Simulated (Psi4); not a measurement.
# [NH4]+ (ammonium): levels of theory compared

Wanted: a comparison of 5 runs (BP86/6-31G*, M06-2X/6-31G**, CISDT/6-31G*, EOM-CCSD/aug-cc-pVDZ, CCSD/cc-pV(T+d)Z) of [NH4]+ (ammonium). 

The calculation is run with Psi4 1.11.

**1. Starting point**

The species is [NH4]+ (5 atoms), meant as a singlet with charge +1. SMILES: `[NH4+]`. The coordinates come from a GFN2-xTB relaxation.

Bond lengths: N1–H2 1.030 Å, N1–H3 1.029 Å, N1–H4 1.030 Å, N1–H5 1.030 Å. Angles: H2–N1–H3 109.5°, H2–N1–H4 109.4°, H2–N1–H5 109.5°, H3–N1–H4 109.5°, H3–N1–H5 109.4°, H4–N1–H5 109.5°.

**2. Energy and gradient at BP86/6-31G(d) (spherical functions) (run 1)**

File job.inp:

```
memory 1600 MB

molecule {
  1 1
  N      0.000080     0.000050    -0.000010
  H      0.455870    -0.450720     0.805650
  H     -0.977900     0.217540     0.236550
  H      0.024080    -0.637350    -0.808220
  H      0.497880     0.870480    -0.233970
  units angstrom
  symmetry c1
  no_reorient
  no_com
}

set {
  puream true
  e_convergence 1e-09
  d_convergence 1e-08
  scf_type pk
  dft_radial_points 99
  dft_spherical_points 590
}

e = gradient("bp86/6-31G*")
```

The run is started by

```console
psi4 job.inp job.out -n 1
```

job.out:

```text
[...]
  Running in c1 symmetry.
[...]
  Nuclear repulsion =   16.280031679007529
[...]
  Multiplicity = 1
[...]
  Nalpha       = 5
  Nbeta        = 5
[...]
    Number of basis functions: 22
[...]
   @RKS iter   1:   -56.76610543056857    1.87106e-01   2.55270e-02 DIIS/ADIIS
[...]
   @RKS iter   8:   -56.89145837856532   -1.63425e-13   2.76903e-10 DIIS
[...]
    Orbital Energies [Eh]
    ---------------------
    Doubly Occupied:
       1A    -14.385975     2A     -1.170183     3A     -0.775982
       4A     -0.775855     5A     -0.775826
[...]
  @RKS Final Energy:   -56.89145837856532
   => Energetics <=
    Nuclear Repulsion Energy =             16.2800316790075286
    One-Electron Energy =                -104.7538172592836503
    Two-Electron Energy =                  39.6998258841340075
    DFT Exchange-Correlation Energy =      -8.1174986824232196
    Empirical Dispersion Energy =           0.0000000000000000
    VV10 Nonlocal Energy =                  0.0000000000000000
    Total Energy =                        -56.8914583785653249
[...]
 Multipole Moments:
 ------------------------------------------------------------------------------------
     Multipole            Electronic (a.u.)      Nuclear  (a.u.)        Total (a.u.)
 ------------------------------------------------------------------------------------
 L = 1.  Multiply by 2.5417464519 to convert [e a0] to [Debye]
 Dipole X            :         -0.0009694            0.0009260           -0.0000434
 Dipole Y            :         -0.0006115            0.0005669           -0.0000446
 Dipole Z            :          0.0001130           -0.0001134           -0.0000004
 Magnitude           :                                                    0.0000622
[...]
  -Total Gradient:
     Atom            X                  Y                   Z
    ------   -----------------  -----------------  -----------------
       1       -0.000077354807     0.000011945978     0.000037586425
       2       -0.002770624537     0.002650694010    -0.004861456941
       3        0.006013970439    -0.001306782775    -0.001452490978
       4       -0.000144524839     0.003782158421     0.004885911234
       5       -0.003021499803    -0.005138124851     0.001390663896
[...]
```

It took 6.6 s on 1 thread of Intel Xeon Platinum 8259CL at 2.50GHz (Skylake/Cascade Lake), shared host; peak memory 0.41 GiB.

**3. The energy at M06-2X/6-31G(d,p) (spherical functions) (run 2)**

File calc.inp:

```
memory 1600 mb

molecule system {
  1 1
  N
  H 1 1.029576
  H 1 1.029421 2 109.46638
  H 1 1.029591 3 109.47097 2 119.96426
  H 1 1.029656 3 109.44587 2 -120.02324
  units angstrom
  symmetry c1
}

set globals {
  basis                6-31G**
  puream               true
  e_convergence        1e-09
  d_convergence        1e-08
  scf_type             pk
  dft_radial_points    99
  dft_spherical_points 590
}

e_tot, wfn = energy("m06-2x", return_wfn=True)
oeprop(wfn, "WIBERG_LOWDIN_INDICES", "LOWDIN_CHARGES", "DIPOLE", title="M06-2X")
print_variables()
```

The run is started by

```console
psi4 -i calc.inp -o calc.out -n 1
```

calc.out:

```text
[...]
  Running in c1 symmetry.
[...]
  Nuclear repulsion =   16.280029369157671
[...]
  Multiplicity = 1
[...]
  Nalpha       = 5
  Nbeta        = 5
[...]
    Number of basis functions: 34
[...]
   @RKS iter   1:   -56.82188463250004    8.60553e-02   9.52026e-03 DIIS/ADIIS
[...]
   @RKS iter   7:   -56.86603174701166   -1.16529e-12   2.23098e-09 DIIS
[...]
    Orbital Energies [Eh]
    ---------------------
    Doubly Occupied:
       1A    -15.130949     2A     -1.348904     3A     -0.891886
       4A     -0.891756     5A     -0.891725
[...]
  @RKS Final Energy:   -56.86603174701166
   => Energetics <=
    Nuclear Repulsion Energy =             16.2800293691576705
    One-Electron Energy =                -104.7682845159341980
    Two-Electron Energy =                  35.5153599968033902
    DFT Exchange-Correlation Energy =      -3.8931365970385268
    Empirical Dispersion Energy =           0.0000000000000000
    VV10 Nonlocal Energy =                  0.0000000000000000
    Total Energy =                        -56.8660317470116610
[...]
 Multipole Moments:
 ------------------------------------------------------------------------------------
     Multipole            Electronic (a.u.)      Nuclear  (a.u.)        Total (a.u.)
 ------------------------------------------------------------------------------------
 L = 1.  Multiply by 2.5417464519 to convert [e a0] to [Debye]
 Dipole X            :          0.0000909           -0.0002303           -0.0001394
 Dipole Y            :         -0.0001353            0.0002480            0.0001127
 Dipole Z            :          0.0000115           -0.0000174           -0.0000059
 Magnitude           :                                                    0.0001794
[...]
```

Run time: 9.3 s. Hardware: 1 thread of Intel Xeon Platinum 8259CL at 2.50GHz (Skylake/Cascade Lake), shared host; peak memory 0.92 GiB.

Run 3 isn't shown in full; the table further down has it.

**4. The excited states at EOM-CCSD/aug-cc-pVDZ (run 4)**

File calc.py:

```python
import psi4

psi4.set_memory(1600000000)
psi4.set_num_threads(1)
psi4.set_output_file('h4n.out', False)

molecule = psi4.geometry("""
1 1
N      0.000080     0.000050    -0.000010
H      0.455870    -0.450720     0.805650
H     -0.977900     0.217540     0.236550
H      0.024080    -0.637350    -0.808220
H      0.497880     0.870480    -0.233970
units angstrom
symmetry c1
""")

psi4.set_options({
    'scf_type': 'pk',
    'roots_per_irrep': [2],
})

e, wfn = psi4.properties("eom-ccsd/aug-cc-pVDZ", properties=['oscillator_strength'], molecule=molecule, return_wfn=True)
print(f'total energy {e:.8f} hartree = {e * 27.211386:.5f} eV')
```

The run is started by

```console
python calc.py
```

h4n.out:

```text
[...]
  Running in c1 symmetry.
[...]
  Nuclear repulsion =   16.280031679007529
[...]
  Multiplicity = 1
[...]
  Nalpha       = 5
  Nbeta        = 5
[...]
    Number of basis functions: 59
[...]
   @RHF iter   1:   -56.49448331589065   -4.78382e-02   5.01154e-03 DIIS/ADIIS
[...]
   @RHF iter  10:   -56.54706853714749   -3.55271e-14   1.74503e-11 DIIS
[...]
    Orbital Energies [Eh]
    ---------------------
    Doubly Occupied:
       1A    -15.949277     2A     -1.543325     3A     -0.995359
       4A     -0.995221     5A     -0.995184
[...]
  @RHF Final Energy:   -56.54706853714749
   => Energetics <=
    Nuclear Repulsion Energy =             16.2800316790075286
    One-Electron Energy =                -104.6974694256086877
    Two-Electron Energy =                  31.8703692094536777
    Total Energy =                        -56.5470685371474886
[...]
 Multipole Moments:
 ------------------------------------------------------------------------------------
     Multipole            Electronic (a.u.)      Nuclear  (a.u.)        Total (a.u.)
 ------------------------------------------------------------------------------------
 L = 1.  Multiply by 2.5417464519 to convert [e a0] to [Debye]
 Dipole X            :          0.0001645           -0.0002839           -0.0001194
 Dipole Y            :          0.0000843           -0.0001820           -0.0000977
 Dipole Z            :         -0.0000306            0.0000364            0.0000059
 Magnitude           :                                                    0.0001544
[...]
      * MP2 total energy                      =  -56.742754369290211
[...]
      * CCSD total energy                     =  -56.760448302038206
[...]
                     Excitation Energy              Total Energy
[...]
	                   Ground State -> Excited State Transitions
[...]
	                   Ground State -> Excited State Transitions
	                   Excitation Energy          OS       RS        RS     Einstein A
[...]
	                   Excited State -> Excited State Transitions
	                        Excitation Energy          OS       RS        RS     Einstein A
[...]
```

The script printed:

```text
total energy -56.19242586 hartree = -1529.07379 eV
```

Run time: 11 s. Hardware: 1 thread of Intel Xeon Platinum 8259CL at 2.50GHz (Skylake/Cascade Lake), shared host; peak memory 0.35 GiB.

The roots found:

| excited state | energy (eV) | strength |
| --- | --- | --- |
| 1 | 15.456 | 0.1875 |
| 2 | 15.457 | 0.1874 |

**5. A single-point energy at CCSD/cc-pV(T+d)Z (Cholesky decomposition, Cholesky for correlation) (run 5)**

File calc.in:

```
memory 1.6 GB

molecule geom {
  1 1
  N      0.000080     0.000050    -0.000010
  H      0.455870    -0.450720     0.805650
  H     -0.977900     0.217540     0.236550
  H      0.024080    -0.637350    -0.808220
  H      0.497880     0.870480    -0.233970
}

set scf_type cd
set freeze_core true
set cc_type cd

e, wfn = energy("ccsd/cc-pV(T+d)Z", return_wfn=True)
```

The run is started by

```console
psi4 calc.in calc.out -n 1
```

calc.out:

```text
[...]
  Running in c1 symmetry.
[...]
  Nuclear repulsion =   16.280031679007529
[...]
  Multiplicity = 1
[...]
  Nalpha       = 5
  Nbeta        = 5
[...]
    Number of basis functions: 86
[...]
   @RHF iter   1:   -56.51830849268453   -2.23604e-02   3.19318e-03 ADIIS/DIIS
[...]
   @RHF iter   8:   -56.56342963542735   -2.11742e-12   1.90252e-09 DIIS
[...]
    Orbital Energies [Eh]
    ---------------------
    Doubly Occupied:
       1A    -15.940740     2A     -1.541766     3A     -0.995566
       4A     -0.995430     5A     -0.995393
[...]
  @RHF Final Energy:   -56.56342963542735
   => Energetics <=
    Nuclear Repulsion Energy =             16.2800316790075286
    One-Electron Energy =                -104.7491332346912429
    Two-Electron Energy =                  31.9056719202563741
    Total Energy =                        -56.5634296354273474
[...]
 Multipole Moments:
 ------------------------------------------------------------------------------------
     Multipole            Electronic (a.u.)      Nuclear  (a.u.)        Total (a.u.)
 ------------------------------------------------------------------------------------
 L = 1.  Multiply by 2.5417464519 to convert [e a0] to [Debye]
 Dipole X            :          0.0001724           -0.0002839           -0.0001116
 Dipole Y            :          0.0000767           -0.0001820           -0.0001053
 Dipole Z            :         -0.0000290            0.0000364            0.0000074
 Magnitude           :                                                    0.0001536
[...]
      * MP2 total energy:                   -56.793252770368
[...]
      * CCSD total energy:                  -56.808464918783
[...]
```

Run time: 11 s. Hardware: 1 thread of Intel Xeon Platinum 8259CL at 2.50GHz (Skylake/Cascade Lake), shared host; peak memory 0.25 GiB.

**6. The series**

| run | level | task | Cartesian functions | frozen core orbitals | energy (Eh) | HOMO energy (eV) | LUMO energy (eV) | HOMO–LUMO gap (eV) | wall time |
| --- | --- | --- | --- | --- | --- | --- | --- | --- | --- |
| 1 | BP86/6-31G* (spherical functions) | gradient | no | 0 | -56.891458 | -21.11 | -6.17 | 14.95 | 6.6 s |
| 2 | M06-2X/6-31G** (spherical functions) | energy | no | 0 | -56.866032 | -24.27 | -4.26 | 20.00 | 9.3 s |
| 3 | CISDT/6-31G* (Cartesian functions) | energy | yes | 1 | -56.712074 | -27.20 | -1.87 | 25.33 | 5.4 s |
| 4 | EOM-CCSD/aug-cc-pVDZ | excited | no | 0 | -56.760448 | -27.08 | -4.01 | 23.07 | 11 s |
| 5 | CCSD/cc-pV(T+d)Z (Cholesky decomposition, Cholesky for correlation) | energy | no | 1 | -56.808465 | -27.09 | -3.13 | 23.96 | 11 s |

**7. What came out**

| quantity | value |
| --- | --- |
| run 5: total energy | -56.80846 Eh |
| run 5: HOMO energy (Hartree–Fock orbitals) | -27.09 eV |
| run 5: LUMO energy (Hartree–Fock orbitals) | -3.13 eV |
| run 5: HOMO–LUMO gap (Hartree–Fock orbitals) | 23.96 eV |
| run 5: correlation energy (1 core orbital frozen) | -245.0 mEh |
| run 5: T1 diagnostic | 0.005 |

Totals of different functionals can't be ranked against each other. All runs together took 43 s, the longest 11 s.
